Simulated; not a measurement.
**What a trial cell of Ga3Sb relaxes into**

Theory: DFT r2SCAN, scalar-relativistic, plane waves, PAW. Cutoff 500 eV, Γ-centred k mesh, Gaussian smearing, no spin polarisation in the final step.

Ga3Sb was placed on the anti-BiF3 (D0_3) structure type (Fm-3m, No. 225), with Sb in place of Bi, Ga in place of F, at a guessed volume.

```
CELL_PARAMETERS angstrom
0.00000 3.62092 3.62092
3.62092 0.00000 3.62092
3.62092 3.62092 0.00000
ATOMIC_POSITIONS crystal
Ga 0.50000 0.50000 0.50000
Ga 0.25000 0.25000 0.25000
Ga 0.75000 0.75000 0.75000
Sb 0.00000 0.00000 0.00000
```

Steps on the 12×12×12 mesh (4 atoms). 4 of 5 steps are shown, and the free energy counts from the last. Trial steps that were taken back and renewals of the plane-wave basis can be among the rows.

```
step  ΔF (meV/atom) V (Å³/atom) P (GPa)
   1           39.7        23.74    -4.16
   2            0.4        21.42    -0.77
   3           -0.4        20.95     0.27
   5            0.0        21.07    -0.03
```

A final relaxation ran on a 12×12×12 mesh. The relaxed crystal, Fm-3m (No. 225):

Space group Fm-3m (No. 225). a = 6.960 Å, b = 6.960 Å, c = 6.960 Å, α = 90.00°, β = 90.00°, γ = 90.00°
| atom | site | symmetry | x | y | z |
| --- | --- | --- | --- | --- | --- |
| Ga | 4b | m-3m | 0.5000 | 0.0000 | 0.0000 |
| Ga | 8c | -43m | 0.2500 | 0.7500 | 0.7500 |
| Sb | 4a | m-3m | 0.0000 | 0.0000 | 0.0000 |

For Ga3Sb, the volume per atom is 21.07 Å³ and the density is 6.52 g/cm³. The energy over the elements is 0.24 eV/atom and the gap on the 12×12×12 mesh is 0 eV (a metal).

Formation energies are uncorrected and refer to the elements' standard structures at the same level.

The final run used a 12×12×12 mesh on its 4-atom cell and 0.10 eV smearing. For metals, differences of a few meV/atom aren't resolved. Spin–orbit coupling is left out.

Symmetry constrained the relaxation, so the result can be a saddle point.

Timing: 4 of the runs behind this (inputs of 2 to 4 atoms) took 2.8 to 46 s of wall time each, on one thread of Intel Xeon 6975P-C (Granite Rapids), where recorded. For example: r2SCAN single point, 2.8 s; r2SCAN cell relaxation, 24 s. Each time covers all that its run computed. Some hosts were shared, and the program was a development build.
